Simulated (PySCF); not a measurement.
# HNO3 (peroxynitrous acid) at CCSD(T)/6-311+G(d,p)

What is the energy change on altering one bond length of HNO3 (peroxynitrous acid) at CCSD(T)/6-311+G**? The job is set up through a Python script.

The calculation is run with PySCF 2.14.0.

1 further run of the same task is left out (set aside as unsound or not needed). Runs told in other sessions of the task aren't counted.

## (1) The system as given

HNO3: 5 atoms, total charge 0, spin state singlet. As SMILES, `O=NOO`. The shape is that of a GFN2-xTB optimisation. This is one conformer, not always the lowest.

Bond lengths: O1–N2 1.201 Å, N2–O3 1.273 Å, O3–O4 1.436 Å, O4–H5 0.984 Å. Angles: O1–N2–O3 119.9°, N2–O3–O4 119.3°, O3–O4–H5 102.4°.

## (2) A single-point energy at CCSD(T)/6-311+G(d,p)

File calc.py:

```python
from pyscf import gto, scf, cc

molecule = gto.M(
    atom='''
O        0.065910      -0.913420       1.047340
N       -0.887330      -0.616080       0.379900
O       -0.768700       0.249290      -0.545570
O        0.510450       0.860430      -0.776300
H        1.079670       0.419780      -0.105350
''',
    basis='6-311+g**',
    verbose=3,
    max_memory=1860,
    spin=0,
    charge=0,
)

mf = scf.RHF(molecule)
mf.conv_tol = 1e-10
mf.kernel()
if not mf.converged:
    mf = mf.newton().run(mf.mo_coeff, mf.mo_occ)

mycc = cc.CCSD(mf, frozen=4)
mycc.kernel()
e_t = mycc.ccsd_t()
e_tot = mycc.e_tot + e_t
print('E(%s) = %.9f' % ('CCSD(T)', e_tot))
```

Started as:

```sh
$ OMP_NUM_THREADS=1 python calc.py
```

What it wrote:

```text
converged SCF energy = -279.470260277731
E(CCSD) = -280.2608071439007  E_corr = -0.7905468661692172
CCSD(T) correction = -0.0364506115451933
E(CCSD(T)) = -280.297257755
```

Run time: 51 s. Hardware: 1 thread of Arm Neoverse V2, shared host; peak memory 0.56 GiB.

## (3) The distorted shape, same level

File run.py:

```python
from pyscf import gto, scf, cc

mol = gto.M(
    atom='''
O   -0.573623  -1.218970   1.162697
N   -1.526863  -0.921630   0.495257
O   -1.408233  -0.056260  -0.430213
O    0.510450   0.860430  -0.776300
H    1.079670   0.419780  -0.105350
''',
    verbose=4,
    basis='6-311+g**',
    max_memory=1860,
)

myscf = scf.RHF(mol)
myscf.conv_tol = 1e-10
myscf.kernel()
if not myscf.converged:
    myscf = myscf.newton().run(myscf.mo_coeff, myscf.mo_occ)

mycc = cc.CCSD(myscf, frozen=4)
mycc.kernel()
e_t = mycc.ccsd_t()
energy = mycc.e_tot + e_t
print('E(%s) = %.9f' % ('CCSD(T)', energy))
```

Started as:

```sh
$ OMP_NUM_THREADS=1 python run.py
```

What it wrote:

```text
PySCF version 2.14.0

[INPUT] num. atoms = 5
[INPUT] num. electrons = 32
[INPUT] charge = 0
[INPUT] spin (= nelec alpha-beta = 2S) = 0
[INPUT] symmetry False subgroup None
[INPUT] Mole.unit = angstrom
[INPUT] Symbol           X                Y                Z      unit          X                Y                Z       unit  Magmom
[INPUT]  1 O     -0.573623000000  -1.218970000000   1.162697000000 AA   -1.083990368751  -2.303519454061   2.197178895853 Bohr   0.0
[INPUT]  2 N     -1.526863000000  -0.921630000000   0.495257000000 AA   -2.885352899732  -1.741628288183   0.935900091274 Bohr   0.0
[INPUT]  3 O     -1.408233000000  -0.056260000000  -0.430213000000 AA   -2.661174689575  -0.106315991768  -0.812984745228 Bohr   0.0
[INPUT]  4 O      0.510450000000   0.860430000000  -0.776300000000 AA    0.964610700284   1.625977049360  -1.466994390500 Bohr   0.0
[INPUT]  5 H      1.079670000000   0.419780000000  -0.105350000000 AA    2.040280604909   0.793269232570  -0.199082647223 Bohr   0.0

nuclear repulsion = 109.329073511701
number of shells = 44
number of NR pGTOs = 148
number of NR cGTOs = 94
basis = 6-311+g**
ecp = {}

******** <class 'pyscf.scf.hf.RHF'> ********
method = RHF
initial guess = minao
damping factor = 0
level_shift factor = 0
DIIS = <class 'pyscf.scf.diis.CDIIS'>
diis_start_cycle = 1
diis_space = 8
diis_damp = 0
SCF conv_tol = 1e-10
SCF conv_tol_grad = None
SCF max_cycles = 50
direct_scf = True
direct_scf_tol = 1e-13
Set gradient conv threshold to 1e-05
Initial guess from minao.
init E= -279.502928906208
  HOMO = -0.361255321131893  LUMO = -0.207200232630932  gap/eV = 4.19205
cycle= 1 E= -278.731784393969  delta_E= 0.771  |g|= 1.47  |ddm|=  1.9
  HOMO = -0.260789109109559  LUMO = -0.104777114910199  gap/eV = 4.24530
cycle= 2 E= -274.819029379301  delta_E= 3.91  |g|= 3.44  |ddm|= 2.78
  HOMO = -0.441748703899887  LUMO = -0.169883294866914  gap/eV = 7.39783
cycle= 3 E= -279.100840650706  delta_E= -4.28  |g|= 0.826  |ddm|= 2.49
  HOMO = -0.373811048513986  LUMO = -0.15746045760153  gap/eV = 5.88720
cycle= 4 E= -279.281722012402  delta_E= -0.181  |g|= 0.274  |ddm|= 0.506
  HOMO = -0.41690437850841  LUMO = -0.12727664188678  gap/eV = 7.88117
cycle= 5 E= -279.328583262877  delta_E= -0.0469  |g|= 0.175  |ddm|= 0.379
  HOMO = -0.418881254442965  LUMO = -0.110723612603898  gap/eV = 8.38540
cycle= 6 E= -279.338817045622  delta_E= -0.0102  |g|= 0.193  |ddm|= 0.199
  HOMO = -0.421997195083982  LUMO = -0.109833225288952  gap/eV = 8.49441
cycle= 7 E= -279.345090708007  delta_E= -0.00627  |g|= 0.168  |ddm|= 0.121
  HOMO = -0.426760525122972  LUMO = -0.10379888515493  gap/eV = 8.78823
cycle= 8 E= -279.353951863337  delta_E= -0.00886  |g|= 0.0679  |ddm|= 0.198
  HOMO = -0.43386197428449  LUMO = -0.0957463864660184  gap/eV = 9.20059
cycle= 9 E= -279.356213189134  delta_E= -0.00226  |g|= 0.0234  |ddm|= 0.105
  HOMO = -0.436953077059648  LUMO = -0.0943238675304627  gap/eV = 9.32342
cycle= 10 E= -279.356634280238  delta_E= -0.000421  |g|= 0.0144  |ddm|= 0.0369
  HOMO = -0.437494619771044  LUMO = -0.0913771170176219  gap/eV = 9.41834
cycle= 11 E= -279.356888115905  delta_E= -0.000254  |g|= 0.00491  |ddm|= 0.0404
  HOMO = -0.438309007506142  LUMO = -0.0918104190269062  gap/eV = 9.42871
cycle= 12 E= -279.35691901319  delta_E= -3.09e-05  |g|= 0.002  |ddm|= 0.0149
  HOMO = -0.438432301697517  LUMO = -0.0920262422180329  gap/eV = 9.42619
cycle= 13 E= -279.356923635563  delta_E= -4.62e-06  |g|= 0.00086  |ddm|= 0.00573
  HOMO = -0.438563494051401  LUMO = -0.0918357962591259  gap/eV = 9.43494
cycle= 14 E= -279.356924267757  delta_E= -6.32e-07  |g|= 0.000184  |ddm|= 0.00254
  HOMO = -0.438550754225226  LUMO = -0.091850801447741  gap/eV = 9.43419
cycle= 15 E= -279.356924287682  delta_E= -1.99e-08  |g|= 9.75e-05  |ddm|= 0.000341
  HOMO = -0.43855256804828  LUMO = -0.0918603486100196  gap/eV = 9.43398
cycle= 16 E= -279.356924291948  delta_E= -4.27e-09  |g|= 4.08e-05  |ddm|= 0.000176
  HOMO = -0.438554986642259  LUMO = -0.0918528854772234  gap/eV = 9.43424
cycle= 17 E= -279.356924293862  delta_E= -1.91e-09  |g|= 1.95e-05  |ddm|= 9.73e-05
  HOMO = -0.438553937887711  LUMO = -0.091853465805066  gap/eV = 9.43420
cycle= 18 E= -279.35692429437  delta_E= -5.08e-10  |g|= 1.3e-05  |ddm|= 5.24e-05
  HOMO = -0.438555608646347  LUMO = -0.0918529811985636  gap/eV = 9.43426
cycle= 19 E= -279.356924294525  delta_E= -1.55e-10  |g|= 4.89e-06  |ddm|= 2.82e-05
  HOMO = -0.438555479759223  LUMO = -0.0918529540213271  gap/eV = 9.43426
cycle= 20 E= -279.356924294554  delta_E= -2.89e-11  |g|= 1.92e-06  |ddm|= 1.17e-05
  HOMO = -0.438555624833796  LUMO = -0.0918531491872301  gap/eV = 9.43425
Extra cycle  E= -279.356924294557  delta_E= -3.64e-12  |g|= 1.61e-06  |ddm|= 3.07e-06
converged SCF energy = -279.356924294557

******** <class 'pyscf.cc.ccsd.CCSD'> ********
CC2 = 0
CCSD nocc = 12, nmo = 90
frozen orbitals 4
max_cycle = 50
direct = 0
conv_tol = 1e-07
conv_tol_normt = 1e-05
diis_space = 6
diis_start_cycle = 0
diis_start_energy_diff = 1e+09
Init t2, MP2 energy = -280.221022370856  E_corr(MP2) -0.864098076298425
Init E_corr(CCSD) = -0.86409807630041
cycle = 1  E_corr(CCSD) = -0.780561897609811  dE = 0.0835361787  norm(t1,t2) = 0.182487
cycle = 2  E_corr(CCSD) = -0.860874782149587  dE = -0.0803128845  norm(t1,t2) = 0.133728
cycle = 3  E_corr(CCSD) = -0.845272737139442  dE = 0.015602045  norm(t1,t2) = 0.121587
cycle = 4  E_corr(CCSD) = -0.846433434532091  dE = -0.00116069739  norm(t1,t2) = 0.023323
cycle = 5  E_corr(CCSD) = -0.853807951490743  dE = -0.00737451696  norm(t1,t2) = 0.0197051
cycle = 6  E_corr(CCSD) = -0.854411984922792  dE = -0.000604033432  norm(t1,t2) = 0.00667367
cycle = 7  E_corr(CCSD) = -0.853784209491636  dE = 0.000627775431  norm(t1,t2) = 0.00636712
cycle = 8  E_corr(CCSD) = -0.853873337314817  dE = -8.91278232e-05  norm(t1,t2) = 0.00388023
cycle = 9  E_corr(CCSD) = -0.854171768697036  dE = -0.000298431382  norm(t1,t2) = 0.00242813
cycle = 10  E_corr(CCSD) = -0.854162635568608  dE = 9.13312843e-06  norm(t1,t2) = 0.00158343
cycle = 11  E_corr(CCSD) = -0.854040195403262  dE = 0.000122440165  norm(t1,t2) = 0.000619411
cycle = 12  E_corr(CCSD) = -0.854094528751795  dE = -5.43333485e-05  norm(t1,t2) = 0.000320215
cycle = 13  E_corr(CCSD) = -0.854074508784672  dE = 2.00199671e-05  norm(t1,t2) = 0.000156896
cycle = 14  E_corr(CCSD) = -0.85407171104542  dE = 2.79773925e-06  norm(t1,t2) = 6.64739e-05
cycle = 15  E_corr(CCSD) = -0.854076100414988  dE = -4.38936957e-06  norm(t1,t2) = 3.71703e-05
cycle = 16  E_corr(CCSD) = -0.854073028117497  dE = 3.07229749e-06  norm(t1,t2) = 2.12785e-05
cycle = 17  E_corr(CCSD) = -0.85407163150045  dE = 1.39661705e-06  norm(t1,t2) = 1.06195e-05
cycle = 18  E_corr(CCSD) = -0.854071158562052  dE = 4.72938399e-07  norm(t1,t2) = 5.07385e-06
cycle = 19  E_corr(CCSD) = -0.854070564048429  dE = 5.94513622e-07  norm(t1,t2) = 3.31838e-06
cycle = 20  E_corr(CCSD) = -0.854070609774494  dE = -4.57260646e-08  norm(t1,t2) = 2.02299e-06
CCSD converged
E(CCSD) = -280.2109949043318  E_corr = -0.8540706097744938
CCSD(T) correction = -0.0656948843501449
E(CCSD(T)) = -280.276689789
```

Run time: 62 s. Hardware: 1 thread of Arm Neoverse V2, shared host; peak memory 0.56 GiB.

## (4) Summary of results

Level: CCSD(T)/6-311+G**, 4 core orbitals frozen.

| quantity | value |
| --- | --- |
| first shape: total energy | -280.29726 Eh |
| first shape: dipole moment (Hartree–Fock density) | 0.99 D |
| first shape: HOMO energy (Hartree–Fock orbitals) | -13.40 eV |
| first shape: LUMO energy (Hartree–Fock orbitals) | 2.07 eV |
| first shape: HOMO–LUMO gap (Hartree–Fock orbitals) | 15.47 eV |
| first shape: correlation energy (4 core orbitals frozen) | -827.0 mEh |
| first shape: (T) correction | -36.45 mEh |
| first shape: T1 diagnostic | 0.026 |
| distorted shape: total energy | -280.27669 Eh |
| distorted shape: dipole moment (Hartree–Fock density) | 1.59 D |
| distorted shape: HOMO energy (Hartree–Fock orbitals) | -11.93 eV |
| distorted shape: LUMO energy (Hartree–Fock orbitals) | -2.50 eV |
| distorted shape: HOMO–LUMO gap (Hartree–Fock orbitals) | 9.43 eV |
| distorted shape: correlation energy (4 core orbitals frozen) | -919.8 mEh |
| distorted shape: (T) correction | -65.69 mEh |
| distorted shape: T1 diagnostic | 0.045 |
| energy change with the O3–O4 bond stretched from 1.436 to 2.154 Å | 0.560 eV |

One bond (distorted shape) is far stretched, which a spin-restricted single reference describes badly; perturbation theory on it can break down and give far too much correlation. With the O3–O4 bond stretched from 1.436 to 2.154 Å the energy rises by 0.56 eV (12.9 kcal/mol). The first shape isn't relaxed at this level, so the change isn't measured from a minimum. A restricted reference can't describe the breaking bond well at this length. The T1 diagnostic (first shape) of 0.026 is above the customary mark for such species, so a single reference may not serve. Mulliken charges (first shape) of the mean-field density run from -0.20 on O1 to +0.29 on H5; in a basis this large or diffuse they mean little. The triples (first shape) make up 4.4 % of the correlation energy. The T1 diagnostic (distorted shape) of 0.045 is above the customary mark for such species, so a single reference may not serve.
